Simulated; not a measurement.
Input file for the program: R-B2PLYP/def2-TZVPPD on C2H2 (SMILES C#C) with ghost functions. Files ending in .json are basis or fitting sets from the Basis Set Exchange.

Input:
```yaml
crystal:
  periodic: [false, false, false]
  atoms:
    - {symbol: C, position_ang: [0.73750248, -0.13074485, -0.66725467]}
    - {symbol: C, position_ang: [-0.43466452, 0.09780457, -0.75002764]}
    - {symbol: H, position_ang: [1.77855594, -0.33368749, -0.59542961]}
    - {symbol: H, position_ang: [-1.47549234, 0.30065028, -0.82532973]}
basis:
  gaussian:
    orbitals: def2-TZVPPD.json
    ghost_atoms:
      - {symbol: C, position_ang: [-0.10942028, 0.01108403, 3.01310794]}
      - {symbol: C, position_ang: [-0.19440032, 0.01963016, 4.20756549]}
      - {symbol: H, position_ang: [-0.03404900, 0.00335707, 1.95059316]}
      - {symbol: H, position_ang: [-0.26973818, 0.02690537, 5.26743600]}
hamiltonian:
  xc: {name: B2PLYP}
magnetization: {spin_polarized: false}
correlation: {electrons: outside_noble_gas}
scf: {lower_state_search: off}
```

Output:

```
WARN dft: RAYON_NUM_THREADS=1 ignored (pool sized by the plan → 1); use --threads N
Functional definition: B2PLYP
these checks for a lower state are left out or cut short: stability, starts, cluster_reference, orbital_swaps, neighbouring_geometries, increment
integrals: 0.36 GiB planned
1255 factors; integrals over basis functions are off by at most 1.3e-3 eV
mean field: 0.80 GiB planned
mean field evaluation 1: about -2097.7876 eV, gradient 3.4e1 eV
mean field evaluation 2: about -2097.7883 eV, gradient 3.4e1 eV
mean field evaluation 4: about -2100.4375 eV, gradient 1.2e0 eV
mean field evaluation 8: about -2100.4411 eV, gradient 6.4e-4 eV
mean field -2100.44108458 eV, -77.1897861284 hartree, gradient 2.4e-6 eV, S^2 0.000000; 0 other end points of the search recorded, 0 dependent functions left out
2 core orbitals not correlated
reference -2100.44121208 eV, -77.1897908138 hartree; 5, 5 occupied and 209, 209 virtual orbitals, 1255 factors
second order -10.45279844 eV of doubles, -0.00000000 eV of singles
Total energy: -2103.26346766 eV, -77.2935067933 hartree
Checks for a lower state left out: stability, starts, cluster_reference, orbital_swaps, neighbouring_geometries, increment
```

The calculation finished and met its thresholds.

Cost: around 2.4 core-seconds (rough).
